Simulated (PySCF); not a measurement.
Point-charge models of 2-chlorothiophene (`ClC1=CC=CS1`) against its computed dipole.

Coordinates (GFN2-xTB, Å) and charges (e) from the PBE0/pcSseg-1 density (PySCF):

```csv
atom,x,y,z,Mulliken,IAO,Hirshfeld,ESP-fitted
Cl1,2.938,0.414,0.207,-0.0407,+0.0136,-0.0232,+0.0006
C2,1.235,0.308,0.093,-0.3479,-0.1894,-0.0247,-0.1757
C3,0.494,-0.825,-0.024,+0.0512,-0.1949,-0.0823,+0.0082
C4,-0.891,-0.547,-0.092,-0.0557,-0.1772,-0.0688,-0.2516
C5,-1.168,0.778,-0.028,-0.2687,-0.3203,-0.0829,-0.2377
S6,0.254,1.737,0.120,+0.3293,+0.3487,+0.1059,+0.1181
H7,0.917,-1.811,-0.058,+0.1005,+0.1734,+0.0586,+0.1325
H8,-1.642,-1.310,-0.187,+0.1004,+0.1683,+0.0598,+0.1891
H9,-2.123,1.262,-0.058,+0.1317,+0.1779,+0.0576,+0.2164
```

Task: Compute μ = Σ q r for each scheme (1 e·Å = 4.803 D) and compare with the dipole of the full density.

Result: The full density gives (-1.52, -0.55, -0.13) D, 1.62 D in size; dipole vectors point from the negative to the positive end.

```csv
scheme,μx,μy,μz,size (D),share of the full size (%),angle to the full dipole (°)
Mulliken,-2.06,0.38,-0.11,2.10,129,31
IAO,-0.79,1.21,0.03,1.45,89,77
Hirshfeld,-0.58,0.46,-0.01,0.74,46,59
ESP-fitted,-1.58,-0.56,-0.13,1.68,103,0
```

Task: Which set comes closest?

Result: Length of the difference vector: ESP-fitted 0.06 D, Mulliken 1.08 D, Hirshfeld 1.39 D, IAO 1.91 D. Closest: ESP-fitted. The schemes that divide the density aren't constrained to reproduce the dipole.

Task: What is left for the Hirshfeld atoms' own dipoles?

Result: The Hirshfeld atoms' densities add up to the full density, so μ = Σ q r + Σ (atomic dipoles). The atomic dipoles sum to (-1.52, -0.55, -0.13) − (-0.58, 0.46, -0.01) = (-0.94, -1.01, -0.12) D, 1.39 D in size.

Task: With the origin at the mean of the coordinates, (0.002, 0.001, -0.003) Å, which are the largest single terms, by size, of the IAO dipole along the direction of the full one?

Result: H8 +1.62, S6 -1.40, H9 +1.34, C5 -1.28, C2 +1.15 D; all 9 atoms together +0.33 D. The single terms depend on the origin, their sum doesn't.

Task: Give the size of the full dipole in other units.

Result: 1.62 D = 0.639 au = 0.338 e·Å = 5.42 × 10⁻³⁰ C·m.

Isolated species at its GFN2-xTB geometry, gas phase.

Timing: the PBE0/pcSseg-1 NMR shielding run behind this (9 atoms in its input) took 11 s on one thread (processor not recorded).
